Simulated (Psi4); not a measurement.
# C2H6OS (dimethyl sulfoxide) at MP2/def2-TZVP (density fitting, density fitting for correlation, sweep point 3)

Aim: the vertical ionisation energy of C2H6OS (dimethyl sulfoxide) at MP2/def2-TZVP (density fitting, density fitting for correlation, sweep point 3), from 2 runs. 

The results are computed with Psi4 1.11.

## Step 1: Starting point

The species is C2H6OS (10 atoms), meant as a singlet with charge 0. As SMILES, `CS(C)=O`. The shape is that of a PBE0-D4/def2-TZVP optimisation.

Bond lengths: C1–S2 1.799 Å, S2–C3 1.799 Å, S2–O4 1.481 Å, C1–H5 1.090 Å, C1–H6 1.091 Å, C1–H7 1.091 Å, C3–H8 1.091 Å, C3–H9 1.091 Å, C3–H10 1.090 Å. Some angles: C1–S2–C3 96.4°, C1–S2–O4 106.7°, C3–S2–O4 106.7°, S2–C1–H5 106.7°, S2–C1–H6 109.1°, S2–C1–H7 110.0°, S2–C3–H8 109.1°, S2–C3–H9 110.0°, S2–C3–H10 106.7°, H5–C1–H6 109.9°.

## Step 2: A single-point energy at MP2/def2-TZVP (density fitting, density fitting for correlation, sweep point 3)

Contents of calc.in:

```
memory 1.6 GB

molecule {
  0 1
  C     -0.538550     1.024850    -0.710330
  S      0.372860    -0.522470    -0.813650
  C      0.684560    -0.688070     0.950140
  O     -0.608280    -1.572080    -1.173760
  H     -0.871540     1.260960    -1.720890
  H     -1.402420     0.887630    -0.057570
  H      0.113550     1.818420    -0.341200
  H     -0.268360    -0.698370     1.482150
  H      1.320930     0.128790     1.295130
  H      1.197260    -1.639630     1.089980
  symmetry c1
}

set {
  basis           def2-TZVP
  puream          true
  scf_type        df
  num_frozen_docc 0
}

energy("mp2")
print_variables()
```

Run with:

```console
psi4 calc.in calc.out -n 1
```

calc.out, shortened:

```text
[...]
  Running in c1 symmetry.
[...]
  Nuclear repulsion =  185.060626188869293
[...]
  Multiplicity = 1
[...]
  Nalpha       = 21
  Nbeta        = 21
[...]
    Number of basis functions: 166
[...]
   @DF-RHF iter   1:  -551.48019661567855   -2.19472e-01   3.61717e-03 DIIS/ADIIS
[...]
   @DF-RHF iter  12:  -551.65602198773615   -4.88853e-12   3.31662e-09 DIIS
[...]
    Orbital Energies [Eh]
    ---------------------
    Doubly Occupied:
       1A    -92.057899     2A    -20.499103     3A    -11.259538
       4A    -11.259525     5A     -9.048382     6A     -6.730519
       7A     -6.730453     8A     -6.729155     9A     -1.341140
      10A     -1.063837    11A     -0.975356    12A     -0.812817
      13A     -0.643192    14A     -0.626826    15A     -0.623398
      16A     -0.585425    17A     -0.565515    18A     -0.543935
      19A     -0.516462    20A     -0.420616    21A     -0.366504
[...]
  @DF-RHF Final Energy:  -551.65602198773615
   => Energetics <=
    Nuclear Repulsion Energy =            185.0606261888692927
    One-Electron Energy =               -1126.6341026713821520
    Two-Electron Energy =                 389.9174544947767345
    Total Energy =                       -551.6560219877361533
[...]
 Multipole Moments:
 ------------------------------------------------------------------------------------
     Multipole            Electronic (a.u.)      Nuclear  (a.u.)        Total (a.u.)
 ------------------------------------------------------------------------------------
 L = 1.  Multiply by 2.5417464519 to convert [e a0] to [Debye]
 Dipole X            :          0.8098238           -0.2017170            0.6081069
 Dipole Y            :         -2.8843442            4.2392121            1.3548680
 Dipole Z            :         -3.5722367            4.5220328            0.9497962
 Magnitude           :                                                    1.7628312
[...]
```

Wall time 5.1 s (1 thread of Intel Xeon Platinum 8259CL at 2.50GHz (Skylake/Cascade Lake), shared host); peak memory 0.31 GiB.

## Step 3: The doublet cation at the same level

Contents of c2h6os.in:

```
memory 1600 MB

molecule mol {
  1 2
  C     -0.538550     1.024850    -0.710330
  S      0.372860    -0.522470    -0.813650
  C      0.684560    -0.688070     0.950140
  O     -0.608280    -1.572080    -1.173760
  H     -0.871540     1.260960    -1.720890
  H     -1.402420     0.887630    -0.057570
  H      0.113550     1.818420    -0.341200
  H     -0.268360    -0.698370     1.482150
  H      1.320930     0.128790     1.295130
  H      1.197260    -1.639630     1.089980
  symmetry c1
}

set basis def2-TZVP
set reference uhf
set puream true
set scf_type df
set num_frozen_docc 0
set maxiter 100

e, wfn = energy("mp2", return_wfn=True)
```

Run with:

```console
psi4 c2h6os.in c2h6os.out -n 1
```

c2h6os.out, shortened:

```text
[...]
  Running in c1 symmetry.
[...]
  Nuclear repulsion =  185.060626188869293
[...]
  Multiplicity = 2
[...]
  Nalpha       = 21
  Nbeta        = 20
[...]
    Number of basis functions: 166
[...]
   @DF-UHF iter   1:  -551.13691695640136    1.23808e-01   3.62119e-03 DIIS/ADIIS
[...]
   @DF-UHF iter  20:  -551.37200374911504   -5.00222e-12   4.15725e-09 DIIS
[...]
   @S^2 Observed:                7.784475231E-01
[...]
    Orbital Energies [Eh]
    ---------------------
    Alpha Occupied:
       1A    -92.323737     2A    -20.901823     3A    -11.480045
       4A    -11.480031     5A     -9.318772     6A     -7.002800
       7A     -6.998745     8A     -6.998627     9A     -1.726963
      10A     -1.321524    11A     -1.193545    12A     -1.078003
      13A     -0.962526    14A     -0.907978    15A     -0.900618
      16A     -0.833484    17A     -0.808612    18A     -0.797057
      19A     -0.779479    20A     -0.719926    21A     -0.681682
    Alpha Virtual:
      22A     -0.057969    23A     -0.051722    24A     -0.036758
      25A      0.005516    26A      0.020237    27A      0.025215
[...]
  @DF-UHF Final Energy:  -551.37200374911504
   => Energetics <=
    Nuclear Repulsion Energy =            185.0606261888692927
    One-Electron Energy =               -1115.6435296524732621
    Two-Electron Energy =                 379.2108997144890168
    Total Energy =                       -551.3720037491150379
  UHF NO Occupations:
  HONO-2 :   19  A 1.9985233
  HONO-1 :   20  A 1.9888108
  HONO-0 :   21  A 1.0000000
  LUNO+0 :   22  A 0.0111892
  LUNO+1 :   23  A 0.0014767
[...]
 Multipole Moments:
 ------------------------------------------------------------------------------------
     Multipole            Electronic (a.u.)      Nuclear  (a.u.)        Total (a.u.)
 ------------------------------------------------------------------------------------
 L = 1.  Multiply by 2.5417464519 to convert [e a0] to [Debye]
 Dipole X            :          0.5154397           -0.2017170            0.3137227
 Dipole Y            :         -3.3018434            4.2392121            0.9373687
 Dipole Z            :         -3.7860921            4.5220328            0.7359408
 Magnitude           :                                                    1.2323518
[...]
```

Wall time 6.6 s (1 thread of Intel Xeon Platinum 8259CL at 2.50GHz (Skylake/Cascade Lake), shared host); peak memory 0.31 GiB.

## Step 4: Results

At MP2/def2-TZVP (density fitting, density fitting for correlation, sweep point 3):

| quantity | value |
| --- | --- |
| singlet C2H6OS: total energy | -552.57244 Eh |
| singlet C2H6OS: HOMO energy (Hartree–Fock orbitals) | -9.97 eV |
| singlet C2H6OS: LUMO energy (Hartree–Fock orbitals) | 3.57 eV |
| singlet C2H6OS: HOMO–LUMO gap (Hartree–Fock orbitals) | 13.55 eV |
| singlet C2H6OS: correlation energy | -916.4 mEh |
| doublet cation: total energy | -552.22568 Eh |
| doublet cation: HOMO energy (Hartree–Fock orbitals) (highest over α and β) | -18.55 eV |
| doublet cation: LUMO energy (Hartree–Fock orbitals) (lowest over α and β) | -5.50 eV |
| doublet cation: correlation energy | -853.7 mEh |
| doublet cation: ⟨S²⟩ of the reference determinant | 0.778 |
| vertical ionisation energy (to the doublet cation) | 9.436 eV |

What this shows: The vertical ionisation energy comes to 9.44 eV (910 kJ/mol).
